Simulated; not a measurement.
Pulling on the C1–H3 bond in C2H4 (SMILES C=C) (multiplicity 1 held, fragments rigid). Energies count from the point at 1.083 Å.
Geometry at that point (charge 0, multiplicity 1):
```tsv
atom	x (Å)	y (Å)	z (Å)
C	-0.6620	-0.0050	-0.0185
C	0.6620	0.0050	0.0185
H	-1.2392	0.9118	-0.0078
H	-1.2238	-0.9303	-0.0610
H	1.2392	-0.9118	0.0078
H	1.2238	0.9303	0.0610
```

Restricted levels (R-, RO-) in cc, def2 and unpolarised 6-31G sets keep to the state of the molecule at rest. Unrestricted levels (U-) break spin symmetry where that is lower. Active spaces are followed from a long bond inwards. Curves can end on different states.

Cores are frozen in the correlated methods.

Programs: an electronic-structure code.

```json
[
 {"level": "R-HF/cc-pVDZ", "energy at R = 3.467 Å (kcal/mol)": "198.81"},
 {"level": "R-MP2/cc-pVDZ", "energy at R = 3.467 Å (kcal/mol)": "[?]"},
 {"level": "U-SCS-MP2/cc-pVDZ", "energy at R = 3.467 Å (kcal/mol)": "[?]"},
 {"level": "U-CCSD/cc-pVDZ", "energy at R = 3.467 Å (kcal/mol)": "114.63"},
 {"level": "R-CCSD(T)/cc-pVDZ", "energy at R = 3.467 Å (kcal/mol)": "104.38"},
 {"level": "R-CCSDT/cc-pVDZ", "energy at R = 3.467 Å (kcal/mol)": "114.42"},
 {"level": "CASSCF(2,2)/cc-pVDZ", "energy at R = 3.467 Å (kcal/mol)": "105.94"},
 {"level": "SC-NEVPT2 on CASSCF(2,2)/cc-pVDZ", "energy at R = 3.467 Å (kcal/mol)": "113.76"},
 {"level": "FIC-MRCISD+Q on CASSCF(2,2)/cc-pVDZ", "energy at R = 3.467 Å (kcal/mol)": "114.21"}
]
```

At this stretch the perturbative triples on a closed-shell reference break down, so the low R-CCSD(T) value (104.38 kcal/mol, against 114.42 from R-CCSDT and 114.21 from FIC-MRCISD+Q) is a failure of the method and not the bond's true energy.

### Question
Fill in the missing entries.

### Answer

- R-MP2/cc-pVDZ, energy at R = 3.467 Å (kcal/mol): 148.59
- U-SCS-MP2/cc-pVDZ, energy at R = 3.467 Å (kcal/mol): 122.68

Doubts at one or more of the structures used: a restricted determinant that unrestricted orbitals would lower (R-HF/cc-pVDZ, R-MP2/cc-pVDZ, R-CCSD(T)/cc-pVDZ, R-CCSDT/cc-pVDZ); a spin-contaminated determinant (U-SCS-MP2/cc-pVDZ, U-CCSD/cc-pVDZ); other coupled-cluster roots lie near (R-CCSD(T)/cc-pVDZ, R-CCSDT/cc-pVDZ); T1 above 0.05 (R-CCSD(T)/cc-pVDZ, R-CCSDT/cc-pVDZ).
